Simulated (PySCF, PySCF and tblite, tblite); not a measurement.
# C₅H₁₀O: a path driven as ring inversion, and NMR exchange, part 3 of 3

PySCF and tblite. Atoms count from 0. Earlier steps stand in the parts before.

## 21. Shieldings, start: PBE0/6-31++G**

Job settings and geometry (Å):

```
{"job": {"kind": "nmr", "xc": "PBE0", "basis": "6-31++G**", "pop": false}, "charge": 0, "multiplicity": 1}
C     -0.675515    -1.030030    -0.186252
C      0.762081    -1.092308     0.320273
C      1.514934     0.167970    -0.080245
O      0.864988     1.329629     0.365990
C     -0.431678     1.456772    -0.156899
C     -1.319619     0.285992     0.238429
H     -1.259767    -1.890918     0.176190
H     -0.674570    -1.094101    -1.289947
H      1.285231    -1.981408    -0.068495
H      0.765118    -1.168911     1.421174
H      2.525828     0.184956     0.354304
H      1.627844     0.196818    -1.186175
H     -0.388591     1.531759    -1.265585
H     -0.833043     2.408809     0.221989
H     -1.451296     0.298703     1.334033
H     -2.319543     0.405213    -0.210195
```

The log of the run:

```text
coarse grid: 12720 points
cycle   1  E = -271.4544015216  dE =  6.799e-01  |g| = 5.393e-01  |ddm| = 3.602e+00
cycle   2  E = -271.3907648286  dE =  6.364e-02  |g| = 7.928e-01  |ddm| = 2.497e+00
cycle   3  E = -271.5188640372  dE = -1.281e-01  |g| = 8.024e-02  |ddm| = 1.879e+00
cycle   4  E = -271.5199618869  dE = -1.098e-03  |g| = 3.366e-02  |ddm| = 1.074e-01
cycle   5  E = -271.5202248330  dE = -2.629e-04  |g| = 7.258e-03  |ddm| = 5.145e-02
cycle   6  E = -271.5202361336  dE = -1.130e-05  |g| = 1.152e-03  |ddm| = 1.676e-02
cycle   7  E = -271.5202364453  dE = -3.117e-07  |g| = 2.908e-04  |ddm| = 1.981e-03
final grid: 120968 points
cycle   8  E = -271.4679062524  dE = -3.451e-05  |g| = 1.024e-02  |ddm| = 7.294e-02
cycle   9  E = -271.4678855271  dE =  2.073e-05  |g| = 1.450e-02  |ddm| = 2.539e-02
cycle  10  E = -271.4679301172  dE = -4.459e-05  |g| = 1.149e-03  |ddm| = 1.581e-02
cycle  11  E = -271.4679303999  dE = -2.827e-07  |g| = 2.801e-04  |ddm| = 2.120e-03
cycle  12  E = -271.4679304161  dE = -1.619e-08  |g| = 3.723e-05  |ddm| = 6.056e-04
cycle  13  E = -271.4679304165  dE = -3.225e-10  |g| = 9.785e-06  |ddm| = 1.266e-04
converged SCF energy = -271.4679304165

GIAO shielding tensors (ppm)
atom      isotropic    diamagn.    paramagn.     s11        s22        s33       span
  0 C      170.284     241.300     -71.015    164.641    170.301    175.911     11.270
  1 C      167.785     247.376     -79.590    159.192    169.195    174.969     15.777
  2 C      128.886     241.175    -112.289    106.415    115.658    164.586     58.171
  3 O      290.833     389.488     -98.655    244.827    296.421    331.251     86.424
  4 C      128.883     241.170    -112.288    106.416    115.658    164.574     58.158
  5 C      167.785     247.378     -79.594    159.192    169.196    174.967     15.775
  6 H       29.682      28.237       1.445     25.193     27.512     36.341     11.149
  7 H       29.989      29.222       0.766     26.540     28.112     35.314      8.774
  8 H       30.166      29.227       0.939     26.181     27.706     36.612     10.431
  9 H       29.751      29.539       0.212     26.190     27.866     35.197      9.008
 10 H       27.514      29.386      -1.872     23.226     26.588     32.727      9.501
 11 H       28.109      28.573      -0.465     23.499     27.798     33.029      9.531
 12 H       28.109      28.572      -0.463     23.499     27.797     33.029      9.530
 13 H       27.514      29.386      -1.872     23.226     26.588     32.727      9.501
 14 H       29.751      29.539       0.212     26.190     27.866     35.198      9.008
 15 H       30.166      29.228       0.938     26.181     27.707     36.612     10.431
```

It took 14 s on 1 thread of Arm Neoverse V2, shared host; peak memory 0.76 GiB.

In short: HOMO -7.14 eV, LUMO 0.02 eV; dipole 1.54 D.

## 22. Single-point energy, saddle of leg 3: PBE0/6-31++G**

Job settings and geometry (Å):

```
{"job": {"kind": "sp", "xc": "PBE0", "basis": "6-31++G**", "pop": false}, "charge": 0, "multiplicity": 1}
C     -0.729503    -1.067017     0.117095
C      0.817272    -1.053461     0.181826
C      1.530513     0.229179    -0.309932
O      0.683707     1.251309    -0.760744
C     -0.425604     1.437476     0.074790
C     -1.396553     0.294962    -0.140555
H     -1.104098    -1.481237     1.065555
H     -1.059343    -1.775399    -0.656852
H      1.204028    -1.914506    -0.382890
H      1.124469    -1.230645     1.223016
H      2.172630     0.619741     0.507294
H      2.197934     0.000615    -1.154520
H     -0.880549     2.402060    -0.196678
H     -0.112172     1.509251     1.138692
H     -2.295854     0.418267     0.483595
H     -1.726877     0.359405    -1.189693
```

The log of the run:

```text
coarse grid: 12720 points
cycle   1  E = -271.4378497866  dE =  6.490e-01  |g| = 5.359e-01  |ddm| = 3.626e+00
cycle   2  E = -271.3757938708  dE =  6.206e-02  |g| = 7.864e-01  |ddm| = 2.406e+00
cycle   3  E = -271.5010298879  dE = -1.252e-01  |g| = 7.841e-02  |ddm| = 1.636e+00
cycle   4  E = -271.5020787544  dE = -1.049e-03  |g| = 3.271e-02  |ddm| = 1.343e-01
cycle   5  E = -271.5023291404  dE = -2.504e-04  |g| = 7.033e-03  |ddm| = 6.171e-02
cycle   6  E = -271.5023398951  dE = -1.075e-05  |g| = 1.107e-03  |ddm| = 1.656e-02
cycle   7  E = -271.5023401830  dE = -2.879e-07  |g| = 2.737e-04  |ddm| = 1.804e-03
final grid: 120968 points
cycle   8  E = -271.4505197317  dE = -2.856e-05  |g| = 1.088e-02  |ddm| = 6.980e-02
cycle   9  E = -271.4504962200  dE =  2.351e-05  |g| = 1.546e-02  |ddm| = 3.302e-02
cycle  10  E = -271.4505460900  dE = -4.987e-05  |g| = 1.212e-03  |ddm| = 2.069e-02
cycle  11  E = -271.4505464091  dE = -3.191e-07  |g| = 2.810e-04  |ddm| = 2.405e-03
cycle  12  E = -271.4505464259  dE = -1.677e-08  |g| = 3.359e-05  |ddm| = 6.036e-04
cycle  13  E = -271.4505464262  dE = -2.511e-10  |g| = 1.140e-05  |ddm| = 1.034e-04
converged SCF energy = -271.4505464262
```

Run time: 7.1 s. Hardware: 1 thread of Arm Neoverse V2, shared host; peak memory 0.63 GiB.

Key values: HOMO -7.01 eV, LUMO -0.09 eV; dipole 1.57 D.

**Single-point energy, saddle of leg 1: PBE0/6-31++G****

Job settings and geometry (Å):

```
{"job": {"kind": "sp", "xc": "PBE0", "basis": "6-31++G**", "pop": false}, "charge": 0, "multiplicity": 1}
C     -0.667065    -1.012125    -0.259990
C      0.731801    -1.083411     0.330520
C      1.574216     0.108918    -0.122658
O      0.868497     1.273023    -0.474445
C     -0.493667     1.490405    -0.201758
C     -1.295225     0.272252     0.256048
H     -1.263403    -1.887616     0.039808
H     -0.627129    -1.012730    -1.364008
H      1.252962    -2.013604     0.054686
H      0.636313    -1.093277     1.430200
H      2.324093     0.354315     0.654292
H      2.144896    -0.179957    -1.024042
H     -0.931257     1.871831    -1.142287
H     -0.594277     2.305627     0.540808
H     -1.321611     0.218946     1.358284
H     -2.339143     0.387404    -0.075457
```

The log of the run:

```text
coarse grid: 12720 points
cycle   1  E = -271.4365078007  dE =  6.734e-01  |g| = 5.456e-01  |ddm| = 3.622e+00
cycle   2  E = -271.3748938485  dE =  6.161e-02  |g| = 7.927e-01  |ddm| = 3.296e+00
cycle   3  E = -271.5013109185  dE = -1.264e-01  |g| = 7.740e-02  |ddm| = 2.482e+00
cycle   4  E = -271.5023351748  dE = -1.024e-03  |g| = 3.232e-02  |ddm| = 1.207e-01
cycle   5  E = -271.5025790291  dE = -2.439e-04  |g| = 7.143e-03  |ddm| = 6.257e-02
cycle   6  E = -271.5025901049  dE = -1.108e-05  |g| = 1.036e-03  |ddm| = 1.440e-02
cycle   7  E = -271.5025903601  dE = -2.553e-07  |g| = 2.495e-04  |ddm| = 1.751e-03
final grid: 120968 points
cycle   8  E = -271.4508125876  dE = -3.172e-05  |g| = 1.049e-02  |ddm| = 8.885e-02
cycle   9  E = -271.4507916938  dE =  2.089e-05  |g| = 1.473e-02  |ddm| = 2.941e-02
cycle  10  E = -271.4508373943  dE = -4.570e-05  |g| = 1.153e-03  |ddm| = 1.926e-02
cycle  11  E = -271.4508376778  dE = -2.835e-07  |g| = 2.971e-04  |ddm| = 3.074e-03
cycle  12  E = -271.4508376964  dE = -1.860e-08  |g| = 3.542e-05  |ddm| = 5.429e-04
cycle  13  E = -271.4508376967  dE = -2.717e-10  |g| = 1.319e-05  |ddm| = 1.014e-04
converged SCF energy = -271.4508376967
```

Run time: 7.2 s. Hardware: 1 thread of Arm Neoverse V2, shared host; peak memory 0.59 GiB.

Key values: HOMO -6.80 eV, LUMO -0.06 eV; dipole 1.72 D.

## 23. Single-point energy, minimum 1: PBE0/6-31++G**

Job settings and geometry (Å):

```
{"job": {"kind": "sp", "xc": "PBE0", "basis": "6-31++G**", "pop": false}, "charge": 0, "multiplicity": 1}
C     -0.733148    -1.016846    -0.174408
C      0.759676    -1.193505     0.127176
C      1.469543     0.165193     0.043962
O      0.818786     1.015018    -0.863047
C     -0.433981     1.449669    -0.390714
C     -1.204341     0.338657     0.335826
H     -1.321107    -1.834935     0.268810
H     -0.898409    -1.065364    -1.263227
H      1.204341    -1.905895    -0.584849
H      0.904333    -1.620411     1.133821
H      1.518974     0.639978     1.045714
H      2.506296     0.056248    -0.306604
H     -0.988967     1.783547    -1.281658
H     -0.311545     2.332443     0.270649
H     -1.033255     0.395924     1.424661
H     -2.286769     0.474924     0.187214
```

The log of the run:

```text
coarse grid: 12720 points
cycle   1  E = -271.4455371136  dE =  6.655e-01  |g| = 5.395e-01  |ddm| = 3.630e+00
cycle   2  E = -271.3812548178  dE =  6.428e-02  |g| = 7.948e-01  |ddm| = 2.941e+00
cycle   3  E = -271.5096785174  dE = -1.284e-01  |g| = 7.761e-02  |ddm| = 2.221e+00
cycle   4  E = -271.5106910905  dE = -1.013e-03  |g| = 3.334e-02  |ddm| = 1.161e-01
cycle   5  E = -271.5109499454  dE = -2.589e-04  |g| = 7.043e-03  |ddm| = 5.285e-02
cycle   6  E = -271.5109605076  dE = -1.056e-05  |g| = 1.215e-03  |ddm| = 1.641e-02
cycle   7  E = -271.5109608597  dE = -3.521e-07  |g| = 2.693e-04  |ddm| = 2.064e-03
final grid: 120968 points
cycle   8  E = -271.4584888990  dE = -2.818e-05  |g| = 1.014e-02  |ddm| = 6.936e-02
cycle   9  E = -271.4584685876  dE =  2.031e-05  |g| = 1.437e-02  |ddm| = 2.700e-02
cycle  10  E = -271.4585120409  dE = -4.345e-05  |g| = 1.107e-03  |ddm| = 1.640e-02
cycle  11  E = -271.4585123036  dE = -2.627e-07  |g| = 2.781e-04  |ddm| = 2.337e-03
cycle  12  E = -271.4585123198  dE = -1.621e-08  |g| = 3.712e-05  |ddm| = 6.111e-04
cycle  13  E = -271.4585123201  dE = -3.035e-10  |g| = 1.050e-05  |ddm| = 1.061e-04
converged SCF energy = -271.4585123201
```

It took 7.3 s on 1 thread of Arm Neoverse V2, shared host; peak memory 0.6 GiB.

This run: HOMO -7.05 eV, LUMO -0.02 eV; dipole 1.54 D.

**Single-point energy, saddle of leg 2: PBE0/6-31++G****

Job settings and geometry (Å):

```
{"job": {"kind": "sp", "xc": "PBE0", "basis": "6-31++G**", "pop": false}, "charge": 0, "multiplicity": 1}
C     -0.689750    -1.041294    -0.205201
C      0.751513    -1.106251     0.287842
C      1.514088     0.158495    -0.165421
O      0.704089     1.019763    -0.920993
C     -0.424135     1.454530    -0.209182
C     -1.323291     0.276449     0.227616
H     -1.269800    -1.894686     0.178537
H     -0.704824    -1.111917    -1.304485
H      1.246691    -2.015117    -0.087622
H      0.754824    -1.180622     1.388071
H      1.923968     0.700952     0.711690
H      2.364236    -0.100014    -0.812832
H     -0.961599     2.136807    -0.883743
H     -0.106205     2.049284     0.672167
H     -1.446948     0.276697     1.323703
H     -2.332859     0.376924    -0.200148
```

The log of the run:

```text
coarse grid: 12720 points
cycle   1  E = -271.4446731629  dE =  6.577e-01  |g| = 5.369e-01  |ddm| = 3.614e+00
cycle   2  E = -271.3810978776  dE =  6.358e-02  |g| = 7.907e-01  |ddm| = 2.384e+00
cycle   3  E = -271.5081360889  dE = -1.270e-01  |g| = 7.873e-02  |ddm| = 1.775e+00
cycle   4  E = -271.5091815810  dE = -1.045e-03  |g| = 3.356e-02  |ddm| = 1.167e-01
cycle   5  E = -271.5094444673  dE = -2.629e-04  |g| = 6.907e-03  |ddm| = 4.817e-02
cycle   6  E = -271.5094546069  dE = -1.014e-05  |g| = 1.214e-03  |ddm| = 1.423e-02
cycle   7  E = -271.5094549585  dE = -3.515e-07  |g| = 2.660e-04  |ddm| = 1.934e-03
final grid: 120968 points
cycle   8  E = -271.4573571299  dE = -2.755e-05  |g| = 1.052e-02  |ddm| = 6.347e-02
cycle   9  E = -271.4573353537  dE =  2.178e-05  |g| = 1.485e-02  |ddm| = 2.612e-02
cycle  10  E = -271.4573822184  dE = -4.686e-05  |g| = 1.164e-03  |ddm| = 1.583e-02
cycle  11  E = -271.4573825082  dE = -2.898e-07  |g| = 2.703e-04  |ddm| = 2.093e-03
cycle  12  E = -271.4573825234  dE = -1.512e-08  |g| = 3.415e-05  |ddm| = 5.092e-04
cycle  13  E = -271.4573825236  dE = -2.552e-10  |g| = 1.095e-05  |ddm| = 9.286e-05
converged SCF energy = -271.4573825236
```

It took 7.3 s on 1 thread of Arm Neoverse V2, shared host; peak memory 0.6 GiB.

In short: HOMO -7.14 eV, LUMO -0.03 eV; dipole 1.42 D.

## 24. Single-point energy, minimum 2: PBE0/6-31++G**

Job settings and geometry (Å):

```
{"job": {"kind": "sp", "xc": "PBE0", "basis": "6-31++G**", "pop": false}, "charge": 0, "multiplicity": 1}
C     -0.657443    -1.068020    -0.169647
C      0.757125    -0.972604     0.386882
C      1.514764     0.145101    -0.342547
O      0.652107     1.126214    -0.866680
C     -0.411949     1.423664    -0.002040
C     -1.400024     0.251248     0.073407
H     -1.204211    -1.912579     0.276627
H     -0.602099    -1.266786    -1.252520
H      1.300677    -1.924220     0.280618
H      0.707821    -0.765268     1.469789
H      2.262976     0.610285     0.332346
H      2.063095    -0.262202    -1.206690
H     -0.895256     2.332359    -0.389710
H     -0.026457     1.672747     1.008251
H     -1.886338     0.246366     1.063330
H     -2.201453     0.373145    -0.671599
```

The log of the run:

```text
coarse grid: 12720 points
cycle   1  E = -271.4451797143  dE =  6.653e-01  |g| = 5.395e-01  |ddm| = 3.630e+00
cycle   2  E = -271.3809243160  dE =  6.426e-02  |g| = 7.948e-01  |ddm| = 2.968e+00
cycle   3  E = -271.5093265710  dE = -1.284e-01  |g| = 7.760e-02  |ddm| = 2.244e+00
cycle   4  E = -271.5103386161  dE = -1.012e-03  |g| = 3.334e-02  |ddm| = 1.163e-01
cycle   5  E = -271.5105975337  dE = -2.589e-04  |g| = 7.040e-03  |ddm| = 5.290e-02
cycle   6  E = -271.5106080849  dE = -1.055e-05  |g| = 1.214e-03  |ddm| = 1.643e-02
cycle   7  E = -271.5106084361  dE = -3.512e-07  |g| = 2.693e-04  |ddm| = 2.058e-03
final grid: 120968 points
cycle   8  E = -271.4585001831  dE = -2.608e-05  |g| = 1.028e-02  |ddm| = 6.326e-02
cycle   9  E = -271.4584791368  dE =  2.105e-05  |g| = 1.460e-02  |ddm| = 2.704e-02
cycle  10  E = -271.4585239411  dE = -4.480e-05  |g| = 1.116e-03  |ddm| = 1.668e-02
cycle  11  E = -271.4585242094  dE = -2.683e-07  |g| = 2.696e-04  |ddm| = 2.338e-03
cycle  12  E = -271.4585242245  dE = -1.515e-08  |g| = 3.399e-05  |ddm| = 5.813e-04
cycle  13  E = -271.4585242248  dE = -2.486e-10  |g| = 1.068e-05  |ddm| = 9.101e-05
converged SCF energy = -271.4585242248
```

Wall time 7.3 s (1 thread of Arm Neoverse V2, shared host); peak memory 0.6 GiB.

This run: HOMO -7.05 eV, LUMO -0.02 eV; dipole 1.55 D.

## 25. Second level: PBE0/6-31++G** + D3(BJ)

Job settings and geometry (Å):

```
{"job": {"smiles": "C1CCOCC1", "charge": 0, "mult": 1, "motion": "ring", "what": "6-membered ring", "atoms": [0, 1, 2, 3, 4, 5], "ring": [0, 1, 2, 3, 4, 5], "study": "path", "level": {"kind": "nmr", "xc": "PBE0", "basis": "6-31++G**", "wide": true}, "fields": [200, 400, 600], "first": 3, "seed": 857, "refine": {"xc": "PBE0", "basis": "def2-SVP"}, "kind": "pathvar"}, "charge": 0, "multiplicity": 1}
C     -0.673559    -1.028353    -0.206557
C      0.753670    -1.093112     0.333738
C      1.512410     0.165988    -0.088125
O      0.872683     1.340556     0.355675
C     -0.432049     1.453259    -0.164696
C     -1.317862     0.278329     0.252258
H     -1.253695    -1.883480     0.145077
H     -0.651540    -1.060049    -1.299200
H      1.272906    -1.975673    -0.042125
H      0.728474    -1.142075     1.423967
H      2.511551     0.188496     0.352353
H      1.606914     0.186695    -1.186436
H     -0.389829     1.508849    -1.265069
H     -0.824061     2.396804     0.221006
H     -1.412681     0.275529     1.339780
H     -2.310931     0.397181    -0.183057
```

The log of the run:

```text
stationary points (kcal/mol above the start)
  n  kind          group   xTB      DFT    lowest mode
  0  minimum      Cs       0.00     0.00     227.0
  1  saddle       Cs       9.54    10.81    -256.5
  2  intermediate C1       4.87     5.91      86.2
  3  saddle       Cs       5.10     6.64     -66.9
  4  intermediate C1       4.87     5.90      85.9
  5  saddle       C1       9.96    11.04    -225.0
  6  minimum      Cs       0.00     0.00     226.7

GFN2-xTB energies: T/K, barrier G, reaction G (kcal/mol), k forward, k back (1/s)
 150.00     9.45    -0.00      0.178      0.176
 200.00     9.39    -0.00        662        654
 250.00     9.36    -0.01   8.89e+04    8.8e+04
 298.15     9.35    -0.01   2.06e+06   2.04e+06
 350.00     9.36    -0.01   2.28e+07   2.26e+07
 400.00     9.40    -0.01   1.26e+08   1.25e+08
 500.00     9.52    -0.01   1.35e+09   1.34e+09

PBE0-D3(BJ)/def2-SVP energies: T/K, barrier G, reaction G (kcal/mol), k forward, k back (1/s)
 150.00    10.74    -0.00    0.00263     0.0026
 200.00    10.68    -0.00         30       29.6
 250.00    10.65    -0.01   7.81e+03   7.73e+03
 298.15    10.64    -0.01   2.76e+05   2.73e+05
 350.00    10.65    -0.01   4.18e+06   4.14e+06
 400.00    10.69    -0.01    2.9e+07   2.87e+07
 500.00    10.81    -0.01   4.22e+08   4.18e+08

PBE0/pcSseg-1 + D3(BJ) energies: T/K, barrier G, reaction G (kcal/mol), k forward, k back (1/s)
 150.00    10.58    -0.00    0.00326    0.00321
 200.00    10.53    -0.00       31.1       30.7
 250.00    10.49    -0.01   7.46e+03   7.39e+03
 298.15    10.49    -0.01   2.54e+05   2.51e+05
 350.00    10.50    -0.01   3.77e+06   3.74e+06
 400.00    10.53    -0.01    2.6e+07   2.58e+07
 500.00    10.66    -0.01   3.78e+08   3.75e+08

PBE0/6-31++G** + D3(BJ) energies: T/K, barrier G, reaction G (kcal/mol), k forward, k back (1/s)
 150.00    10.52    -0.00    0.00416     0.0041
 200.00    10.46    -0.00       37.6       37.2
 250.00    10.43    -0.01   8.72e+03   8.63e+03
 298.15    10.42    -0.01    2.9e+05   2.87e+05
 350.00    10.44    -0.01   4.23e+06   4.19e+06
 400.00    10.47    -0.01   2.87e+07   2.85e+07
 500.00    10.59    -0.01    4.1e+08   4.06e+08
```

It took 7.3 min on 1 thread of Arm Neoverse V2, shared host; peak memory 0.76 GiB. This counts the runs that the step sums up.

Barriers by level (kcal/mol; entropies in cal/(mol K)). Zero-point and thermal terms come from xTB in every row. ΔG‡ leaves symmetry out; the rate counts equivalent paths (a factor of 2 or 4) and all 3 saddles; effective ΔG‡, where given, is the barrier that would give that rate by Eyring's equation alone:

```csv
level,ΔE‡,with zero-point,ΔH‡,ΔS‡,ΔG‡ (298 K),ΔE of reaction,k at 298 K (1/s),effective ΔG‡
GFN2-xTB,9.96,9.67,9.62,0.9,9.35,0.00,2.1e+06,8.84
PBE0-D3(BJ)/def2-SVP,11.25,10.96,10.91,0.9,10.64,0.00,2.8e+05,10.03
PBE0/pcSseg-1 + D3(BJ),11.10,10.81,10.75,0.9,10.49,0.00,2.5e+05,10.08
PBE0/6-31++G** + D3(BJ),11.04,10.74,10.69,0.9,10.42,0.00,2.9e+05,10.00
```

## 26. Results

The summary covers parts 1 to 3.

| quantity | value |
| --- | --- |
| barrier (PBE0/pcSseg-1 + D3(BJ)) | ΔE‡ 11.1, ΔG‡(298 K) 10.5 kcal/mol |
| barrier (GFN2-xTB) | ΔE‡ 10.0 kcal/mol |
| rate at 298 K | 2.5e+05 s⁻¹ |
| end of the path | the start, renumbered or mirrored |
| coalescence of $^{1}$H H10 | 228 K at 600 MHz |

The barrier is 11.1 kcal/mol at the DFT level (xTB: 10.0); with thermal terms and the count of paths the DFT value gives a rate of 2.5e+05 s⁻¹ at 298 K. An error of 1.4 kcal/mol changes that rate tenfold. The $^{1}$H lines of H10 and its partners, 393 Hz apart at 600 MHz, merge at 228 K, so by this path alone the exchange at 298 K is fast for them; other paths were not followed. It was not proven that each saddle links the two ends.
